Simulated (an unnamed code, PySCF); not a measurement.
Wanted: the gas-phase enthalpy of formation of CCCCCSC at 298 K. Reaction (SMILES): CCCCCSC + 4 C (CH4) + S (H2S) -> 4 CC (C2H6) + 2 CS (CH4S); bond separation energy.

Geometries: B3LYP-D3(BJ)/def2-TZVP minima from the unnamed code, one conformer each, not searched for the lowest. Valence correlation only, unless marked. Open shells are spin-unrestricted. Spin-orbit coupling is left out. No relativistic terms. CBS(X,Y): correlation extrapolated as X^-3; Hartree-Fock from the larger set. The bracket is a focal-point correction in the basis named. Thermal terms are rigid-rotor harmonic-oscillator values from B3LYP-D3(BJ) frequencies (PySCF) at 298.15 K and 1 atm. 1 Eh = 627.5095 kcal/mol. PBE is always shown; the other two functionals were drawn at random. The atomisation route leaves out scalar relativity and anharmonic zero-point terms, the atoms' spin-orbit terms, and in the frozen-core level the core correlation. Atomic data: G2/97 table in ASE.

Tabulated enthalpies of formation of the partners: C (CH4) -17.8 kcal/mol, ATcT 1.112; CC (C2H6) -20.0 kcal/mol, ATcT 1.112; CS (CH4S) -5.5 kcal/mol, G2/97 table; S (H2S) -4.9 kcal/mol, G2/97 table. G2/97 and CRC values are older and not checked against later work.

| level | computed ΔH of the reaction (kcal/mol) | ΔHf by atomisation and measured atoms (kcal/mol) |
|---|---|---|
| PBE/def2-TZVPD (unnamed code) | 10.2 | -50.8 |
| wB97M-V/def2-TZVPD (unnamed code) | 13.4 | -31.8 |
| wB97X-V/def2-TZVPD (unnamed code) | 12.7 | -30.8 |
| RI-MP2/CBS(cc-pV(T+d)Z,cc-pV(Q+d)Z)+[CCSD(T)-MP2]/cc-pV(T+d)Z (unnamed code) | 14.5 | -29.4 |

Q: Derive ΔHf from the reaction at each level, and compare how far the levels part by the two routes.

A: 
The partners sum to -14.9 kcal/mol (products minus other reactants), so ΔHf = (-14.9 - ΔH):
- PBE/def2-TZVPD: -25.1; errors +4.0 by the reaction, -21.7 by atomisation
- wB97M-V/def2-TZVPD: -28.3; errors +0.8 by the reaction, -2.7 by atomisation
- wB97X-V/def2-TZVPD: -27.6; errors +1.5 by the reaction, -1.7 by atomisation
- RI-MP2/CBS(cc-pV(T+d)Z,cc-pV(Q+d)Z)+[CCSD(T)-MP2]/cc-pV(T+d)Z: -29.4; errors -0.3 by the reaction, -0.3 by atomisation
All levels span 4.3 kcal/mol by the reaction and 21.4 by atomisation; without PBE they span 1.8 and 2.4. The errors are against the measured -29.1 kcal/mol (CRC Handbook).
